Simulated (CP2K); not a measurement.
# C2H7N (dimethylamine) at MP2/cc-pVDZ

Aim: the energy change on altering one bond length of C2H7N (dimethylamine) at MP2/cc-pVDZ, from 2 runs. 

The calculation is run with CP2K 2026.2.

1 further run of the same task is left out (set aside as unsound or not needed).

**1. The structure to begin with**

C2H7N: 10 atoms, total charge 0, spin state singlet. SMILES: `CNC`. The shape is that of a PBE0-D4/def2-TZVP optimisation.

Bond lengths: C1–N2 1.445 Å, N2–C3 1.445 Å, C1–H4 1.092 Å, C1–H5 1.094 Å, C1–H6 1.104 Å, N2–H7 1.011 Å, C3–H8 1.094 Å, C3–H9 1.092 Å, C3–H10 1.104 Å. Some angles: C1–N2–C3 112.8°, C1–N2–H7 109.8°, C3–N2–H7 109.8°, N2–C1–H4 110.0°, N2–C1–H5 109.4°, N2–C1–H6 114.0°, N2–C3–H8 109.4°, N2–C3–H9 110.0°, N2–C3–H10 114.0°, H4–C1–H5 107.5°.

**2. The energy at MP2/cc-pVDZ**

The input, qs.inp:

```
&FORCE_EVAL
    METHOD QS
    &DFT
        BASIS_SET_FILE_NAME ./cc_pvdz.basis
        POTENTIAL_FILE_NAME POTENTIAL
        CHARGE 0
        MULTIPLICITY 1
        &QS
            METHOD GAPW
            EPS_DEFAULT 1.0E-10
        &END QS
        &MGRID
            CUTOFF 280
            REL_CUTOFF 50
            NGRIDS 4
        &END MGRID
        &POISSON
            PERIODIC NONE
            POISSON_SOLVER MULTIPOLE
        &END POISSON
        &SCF
            SCF_GUESS ATOMIC
            EPS_SCF 1.0E-07
            MAX_SCF 80
            ADDED_MOS 3
            &DIAGONALIZATION
                ALGORITHM STANDARD
            &END DIAGONALIZATION
            &MIXING
                METHOD DIRECT_P_MIXING
                ALPHA 0.4
            &END MIXING
        &END SCF
        &XC
            &XC_FUNCTIONAL NONE
            &END XC_FUNCTIONAL
            &HF
                FRACTION 1
                &SCREENING
                    EPS_SCHWARZ 1.0E-10
                    SCREEN_ON_INITIAL_P F
                &END SCREENING
                &INTERACTION_POTENTIAL
                    POTENTIAL_TYPE COULOMB
                &END INTERACTION_POTENTIAL
                &MEMORY
                    MAX_MEMORY 1050
                &END MEMORY
            &END HF
            &WF_CORRELATION
                &MP2
                    METHOD DIRECT_CANONICAL
                &END MP2
                MEMORY 900
            &END WF_CORRELATION
        &END XC
        &PRINT
            &MOMENTS
                PERIODIC F
                REFERENCE COM
                MAX_MOMENT 1
            &END MOMENTS
            &MO ON
                ENERGIES T
                OCCUPATION_NUMBERS T
                NDIGITS 6
                &EACH
                    QS_SCF 0
                &END EACH
                ADD_LAST NUMERIC
            &END MO
            &LOWDIN ON
            &END LOWDIN
            &HIRSHFELD OFF
            &END HIRSHFELD
        &END PRINT
    &END DFT
    &SUBSYS
        &CELL
            ABC [angstrom] 10.5 9.6 10.1
            PERIODIC NONE
        &END CELL
        &COORD
            C      4.541750     5.207150     4.299700
            N      4.938550     4.625450     5.561000
            C      6.344250     4.295950     5.607000
            H      3.487850     5.490350     4.334500
            H      4.657750     4.465050     3.504000
            H      5.130050     6.094950     4.009600
            H      4.709350     5.256750     6.317100
            H      6.556750     3.505050     4.881400
            H      6.605850     3.914150     6.596000
            H      7.012150     5.143550     5.374700
        &END COORD
        &KIND C
            BASIS_SET cc-pVDZ
            POTENTIAL ALL
            LEBEDEV_GRID 194
            RADIAL_GRID 100
        &END KIND
        &KIND N
            BASIS_SET cc-pVDZ
            POTENTIAL ALL
            LEBEDEV_GRID 194
            RADIAL_GRID 100
        &END KIND
        &KIND H
            BASIS_SET cc-pVDZ
            POTENTIAL ALL
            LEBEDEV_GRID 194
            RADIAL_GRID 100
        &END KIND
    &END SUBSYS
&END FORCE_EVAL
&GLOBAL
    PROJECT_NAME qs
    RUN_TYPE ENERGY
    PRINT_LEVEL MEDIUM
&END GLOBAL
```

On the command line:

```bash
$ OMP_NUM_THREADS=1 cp2k.psmp qs.inp > qs.out
```

Standard output:

```text
CP2K| version string:                                       CP2K version 2026.2
 CP2K| Input file name                                                    qs.inp

 GLOBAL| Basis set file name                                     ./cc_pvdz.basis
 GLOBAL| Potential file name                                           POTENTIAL
 GLOBAL| Coordinate file name                                      __STD_INPUT__
 GLOBAL| Method name                                                        CP2K
 GLOBAL| Project name                                                         qs
 GLOBAL| Run type                                                         ENERGY
 GLOBAL| FFT library                                                       FFTW3
 GLOBAL| Diagonalization library                                       ScaLAPACK
 GLOBAL| Global print level                                               MEDIUM
 GLOBAL| Total number of message passing processes                             1
 GLOBAL| Number of threads for this process                                    1
 GLOBAL| CPU model name                           Intel(R) Xeon(R) CPU @ 2.60GHz

 CELL| Volume [angstrom^3]:                                          1018.080000
 CELL| Vector a [angstrom]:      10.500     0.000     0.000   |a| =    10.500000
 CELL| Vector b [angstrom]:       0.000     9.600     0.000   |b| =     9.600000
 CELL| Vector c [angstrom]:       0.000     0.000    10.100   |c| =    10.100000
 CELL| Angle (b,c), alpha [degree]:                                    90.000000
 CELL| Angle (a,c), beta  [degree]:                                    90.000000
 CELL| Angle (a,b), gamma [degree]:                                    90.000000
 CELL| Numerically orthorhombic:                                             YES
 CELL| Periodicity                                                          NONE

 GENERATE|  Preliminary Number of Bonds generated:                             0
 GENERATE|  Achieved consistency in connectivity generation.

 PW_GRID| Information for grid number                                          1
 PW_GRID| Cutoff [a.u.]                                                     28.9
 PW_GRID| spherical cutoff:                                                   NO
 PW_GRID|   Bounds   1              0      49                Points:          50
 PW_GRID|   Bounds   2              0      49                Points:          50
 PW_GRID|   Bounds   3              0      49                Points:          50
 PW_GRID| Volume element (a.u.^3)  0.5496E-01     Volume (a.u.^3)      6870.3445
 PW_GRID| Grid span                                                    HALFSPACE

 DFT| Spin restricted Kohn-Sham (RKS) calculation                            RKS
 DFT| Multiplicity                                                             1
 DFT| Number of spin states                                                    1
 DFT| Charge                                                                   0
 DFT| Self-interaction correction (SIC)                                       NO
 DFT| Cutoffs: density                                              1.000000E-10
 DFT|          gradient                                             1.000000E-10
 DFT|          tau                                                  1.000000E-10
 DFT|          cutoff_smoothing_range                               0.000000E+00
 DFT| XC density smoothing                                                  NONE
 DFT| XC derivatives                                                          PW

 FUNCTIONAL| NO EXCHANGE-CORRELATION FUNCTIONAL USED.

 QS| Method:                                                                GAPW
 QS| Density plane wave grid type                        NON-SPHERICAL FULLSPACE
 QS| Number of grid levels:                                                    4
 QS| Density cutoff [a.u.]:                                                140.0
 QS| Multi grid cutoff [a.u.]: 1) grid level                               140.0
 QS|                           2) grid level                                46.7
 QS|                           3) grid level                                15.6
 QS|                           4) grid level                                 5.2
 QS| Grid level progression factor:                                          3.0
 QS| Relative density cutoff [a.u.]:                                        25.0
 QS| Interaction thresholds: eps_pgf_orb:                                1.0E-05
 QS|                         eps_filter_matrix:                          0.0E+00
 QS|                         eps_core_charge:                            1.0E-12
 QS|                         eps_rho_gspace:                             1.0E-10
 QS|                         eps_rho_rspace:                             1.0E-10
 QS|                         eps_gvg_rspace:                             1.0E-05
 QS|                         eps_ppl:                                    1.0E-02
 QS|                         eps_ppnl:                                   1.0E-07
 QS| GAPW|      One center basis from orbital basis primitives
 QS| GAPW|                   eps_fit:                                    1.0E-04
 QS| GAPW|                   eps_iso:                                    1.0E-12
 QS| GAPW|                   eps_svd:                                    1.0E-08
 QS| GAPW|                   eps_cpc:                                    1.0E-10
 QS| GAPW|   atom-r-grid: quadrature:                                     GC_LOG
 QS| GAPW|      atom-s-grid:  max l :                                          4
 QS| GAPW|      max_l_rho0 :                                                   2

 ATOMIC KIND INFORMATION
[... 189 lines left out ...]
  Step     Update method      Time    Convergence         Total energy    Change
[... 1 line left out ...]
  Decoupling Energy:                                              -0.0000006364
[... 2 lines left out ...]
  Decoupling Energy:                                               0.0000164589
[... 1 line left out ...]
  Decoupling Energy:                                               0.0000348862
[... 1 line left out ...]
  Decoupling Energy:                                               0.0000443056
[... 1 line left out ...]
  Decoupling Energy:                                               0.0000484227
[... 1 line left out ...]
  Decoupling Energy:                                               0.0000500470
[... 1 line left out ...]
  Decoupling Energy:                                               0.0000506009
[... 1 line left out ...]
  Decoupling Energy:                                               0.0000507312
[... 1 line left out ...]
  Decoupling Energy:                                               0.0000506594
[... 1 line left out ...]
  Decoupling Energy:                                               0.0000505842
[... 1 line left out ...]
  Decoupling Energy:                                               0.0000506240
[... 1 line left out ...]
  Decoupling Energy:                                               0.0000505748
[... 1 line left out ...]
  Decoupling Energy:                                               0.0000505827
[... 1 line left out ...]
  Decoupling Energy:                                               0.0000505791
[... 1 line left out ...]
  Decoupling Energy:                                               0.0000505799
[... 1 line left out ...]
  Decoupling Energy:                                               0.0000505799
[... 1 line left out ...]
  Decoupling Energy:                                               0.0000505799
[... 2 lines left out ...]
  *** SCF run converged in    17 steps ***

  Electronic density on regular grids:        -20.3386420399        5.6613579601
  Core density on regular grids:               26.0000000000        0.0000000000
  Hard and soft densities (Lebedev):          -49.2349227093      -43.5735647930
  Total Rho_soft + Rho1_hard - Rho1_soft      -25.9999999562
  Total charge density (r-space):               0.0000000438
  Total Rho_soft + Rho0_soft (g-space):        -0.0000000239

  Overlap energy of the core charge distribution:               0.00000472389816
  Self energy of the core charge distribution:               -115.89838769337275
  Core Hamiltonian energy:                                    -18.49623131896711
  Hartree energy:                                              44.15128882336866
  Exchange-correlation energy:                                  0.00000000000000
  Hartree-Fock Exchange energy:                               -19.51239412455915

  GAPW| Exc from hard and soft atomic rho1:                     0.00000000000000
  GAPW| local Eh = 1 center integrals:                        -24.49543346125852

  Total energy:                                              -134.25115305089074

 MO| EIGENVALUES AND OCCUPATION NUMBERS
 MO|
 MO|  Index      Eigenvalue [a.u.]        Eigenvalue [eV]             Occupation
 MO|      1             -15.537038            -422.784313               2.000000
 MO|      2             -11.244148            -305.968822               2.000000
 MO|      3             -11.244060            -305.966437               2.000000
[... 12 lines of this table left out ...]
 MO|     16               0.230400               6.269502               0.000000
 MO| Sum:                                                              26.000000
 MO| E(Fermi):           -0.362063 a.u.         -9.852248 eV
 MO| Band gap:            0.546187 a.u.         14.862509 eV

 !-----------------------------------------------------------------------------!
                     Mulliken Population Analysis

 #  Atom  Element  Kind  Atomic population                           Net charge
       1     C        1          5.921779                              0.078221
       2     N        2          7.375641                             -0.375641
       3     C        1          5.921751                              0.078249
[... 6 lines of this table left out ...]
      10     H        3          0.997497                              0.002503
 # Total charge                             26.000000                 -0.000000

 !-----------------------------------------------------------------------------!

 LOWDIN POPULATION ANALYSIS

 #  Atom  Element  Kind  Atomic population                           Net charge
       1     C        1          6.329101                             -0.329101
       2     N        2          7.354418                             -0.354418
       3     C        1          6.329107                             -0.329107
[... 6 lines of this table left out ...]
      10     H        3          0.882400                              0.117600
 # Total charge                             26.000000                  0.000000

 ELECTRIC/MAGNETIC MOMENTS
  Reference Point [Bohr]              9.99209664      8.93082385      9.73175617
  Charges
    Electronic=    -26.00000000    Core=    26.00000000    Total=     0.00000000
  Dipoles are based on the traditional operator.
  Dipole moment [Debye]
    X=  0.4041597E+00 Y=  0.8994605E+00 Z=  0.6712706E-01  Total=      0.9883725

 MP2 section
 -----------

  Used number of processes per group:                                          1
  Maximum allowed memory usage per MPI process:                       900.00 MiB
  Available memory per MPI process for MP2:                           598.00 MiB

  Canonical Direct Methods:
  Maximum used batch size:                                                    13
  Number of integral recomputations:                                           1

  Total MP2 Time=                                                       4.110859
  MP2 Coulomb Energy =                                         -0.36663138266185
  MP2 Exchange Energy =                                         0.25814761400275
  MP2 Energy SO component (singlet) =                          -0.36663138266185
  MP2 Energy SS component (triplet) =                          -0.10848376865910
  Scaling factor SO                 =                           1.00000000000000
  Scaling factor SS                 =                           1.00000000000000
  Second order perturbation energy  =                          -0.47511515132095

 ENERGY| Total FORCE_EVAL ( QS ) energy [hartree]           -134.726268202211685

 MEMORY| Estimated peak process memory [MiB]                                 598

 -------------------------------------------------------------------------------
 ----                             MULTIGRID INFO                            ----
 -------------------------------------------------------------------------------
 count for grid        1:          24104          cutoff [a.u.]          140.00
 count for grid        2:           2795          cutoff [a.u.]           46.67
 count for grid        3:            918          cutoff [a.u.]           15.56
 count for grid        4:             28          cutoff [a.u.]            5.19
 total gridlevel count  :          27845

 -------------------------------------------------------------------------------
 -                                                                             -
 -                                T I M I N G                                  -
 -                                                                             -
 -------------------------------------------------------------------------------
 SUBROUTINE                       CALLS  ASD         SELF TIME        TOTAL TIME
                                MAXIMUM       AVERAGE  MAXIMUM  AVERAGE  MAXIMUM
 CP2K                                 1  1.0    0.020    0.020   15.236   15.236
 qs_energies                          1  2.0    0.000    0.000   14.904   14.904
 scf_env_do_scf                       1  3.0    0.000    0.000   10.574   10.574
 scf_env_do_scf_inner_loop           17  4.0    0.001    0.001   10.574   10.574
 qs_ks_update_qs_env                 17  5.0    0.000    0.000    8.293    8.293
 rebuild_ks_matrix                   17  6.0    0.000    0.000    8.292    8.292
 qs_ks_build_kohn_sham_matrix        17  7.0    0.003    0.003    8.291    8.291
 mp2_main                             1  3.0    0.000    0.000    4.113    4.113
 mp2_direct_energy                    1  4.0    0.000    0.000    4.111    4.111
 mp2_canonical_direct_single_ba       1  5.0    4.029    4.029    4.111    4.111
 hfx_ks_matrix                       17  8.0    0.001    0.001    4.052    4.052
 integrate_four_center               17  9.0    0.004    0.004    4.050    4.050
 fft_wrap_pw1pw2                    192  9.3    0.003    0.003    3.784    3.784
 fft_wrap_pw1pw2_140                 87 10.2    0.100    0.100    3.468    3.468
 integrate_four_center_main          17 10.0    0.002    0.002    3.186    3.186
 -------------------------------------------------------------------------------

 -------------------------------------------------------------------------------
```

Wall time 16 s (1 thread of Intel Xeon at 2.60GHz (Ice Lake), shared host); peak memory 0.58 GiB.

[end of part 1 of 2]
